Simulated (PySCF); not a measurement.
# Functional benchmark on one molecule

Molecule: `C=C[N+]#[C-]`, C₃H₃N.

Geometry:
| atom | x (Å) | y (Å) | z (Å) |
| --- | --- | --- | --- |
| C1 | 0.245 | -0.170 | 2.483 |
| N2 | 0.182 | 0.089 | 1.337 |
| C3 | 0.121 | 0.442 | 0.012 |
| C4 | -0.183 | -0.418 | -0.963 |
| H5 | 0.342 | 1.495 | -0.187 |
| H6 | -0.214 | -0.073 | -1.998 |
| H7 | -0.402 | -1.466 | -0.752 |

Geometry PBE0-D3(BJ)/def2-SVP throughout; GIAO in PySCF 2.14, gas phase, one conformer, non-relativistic; equivalent atoms averaged; basis pcSseg-2.

Reference values (measured; solution, not stated per compound (mostly CDCl3 or CCl4); Pretsch, Buehlmann, Badertscher, Structure Determination of Organic Compounds, 4th ed. (2009)): δ(H5) = 5.90 ppm, δ(H6) = 5.35 ppm, δ(H7) = 5.58 ppm. Computed shifts are taken against TMS, calculated as an isolated molecule at each level.

Problem. How do the functionals HF, LDA, PBE, BLYP, BP86, OPBE, KT2, KT3, B97-D, B3LYP, PBE0, mPW1PW91, WP04, B97-2, BHandHLYP, CAM-B3LYP, wB97X-D, LC-wPBE perform against the reference? Times are CPU seconds on shared hosts with different chips, so compare them loosely; the GGAs took longer than the global hybrids here, which isn't the general rule, and the cause wasn't traced.

Solution. 
```
functional                    kind    H5    H6    H7  mean abs. error H  core-s
        HF            Hartree–Fock  6.01  5.39  5.76               0.11     3.9
       LDA                     LDA  6.15  5.60  5.89               0.27      11
       PBE                     GGA  6.09  5.45  5.76               0.16      13
      BLYP                     GGA  6.06  5.35  5.70               0.09      14
      BP86                     GGA  6.07  5.44  5.75               0.14      13
      OPBE                     GGA  6.12  5.50  5.77               0.19      14
       KT2                     GGA  6.02  5.21  5.58               0.09      13
       KT3                     GGA  6.02  5.21  5.56               0.09      16
     B97-D                     GGA  6.05  5.35  5.68               0.08      18
     B3LYP           global hybrid  6.05  5.40  5.73               0.12      11
      PBE0           global hybrid  6.08  5.50  5.80               0.18      11
  mPW1PW91           global hybrid  6.07  5.48  5.78               0.17      11
      WP04           global hybrid  5.82  5.28  5.53               0.07       9
     B97-2           global hybrid  6.05  5.43  5.74               0.13     8.1
 BHandHLYP           global hybrid  6.03  5.42  5.76               0.13     8.1
 CAM-B3LYP  range-separated hybrid  6.08  5.48  5.81               0.18      11
   wB97X-D  range-separated hybrid  6.06  5.52  5.81               0.19      12
   LC-wPBE  range-separated hybrid  6.10  5.66  5.92               0.28      16
```

For 1H the closest is WP04 (0.07 ppm, with B97-D, KT2, BLYP, KT3 practically level) and the furthest LC-wPBE (0.28 ppm). One molecule is a small sample, and vibrational and solvent effects are absent from the calculation.

Hardware used for the timed runs behind this: one thread of Arm Neoverse V1 or Intel Xeon Platinum 8488C. The machines were shared with other jobs.
